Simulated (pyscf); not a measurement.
Single points on ωB97X-D3(BJ)/def2-SVP structures (PySCF, gas phase).

For `[CH3][Al]([NH2])[NH2]` + `[H][H]` -> `[NH2][AlH][NH2]` + `[CH4]`, a four-centre exchange (singlet surface; Al–C, H–H broken, Al–H, C–H formed), PBE/def2-TZVP gives ΔE‡ = 130.5 kJ/mol and ΔE = -27.5 kJ/mol (zero: the separated reactants). In which direction and how far do B3LYP-D3(BJ)/def2-TZVP, PBE0-D3(BJ)/def2-TZVP, ωB97M-D3(BJ)/def2-TZVP move these?

B3LYP-D3(BJ): ΔE‡ = 149.0 kJ/mol, ΔE = -28.5 kJ/mol; PBE0-D3(BJ): ΔE‡ = 134.4 kJ/mol, ΔE = -27.0 kJ/mol; ωB97M-D3(BJ): ΔE‡ = 152.3 kJ/mol, ΔE = -27.8 kJ/mol. PBE's barrier lies under all of them, by 3.9 to 21.8 kJ/mol. Its reaction energy matches one of them and lies within 1.1 kJ/mol of the others. At the saddle there is also a short Al–H contact that neither side keeps. This is the saddle that the search found; another between the same sides may lie lower.
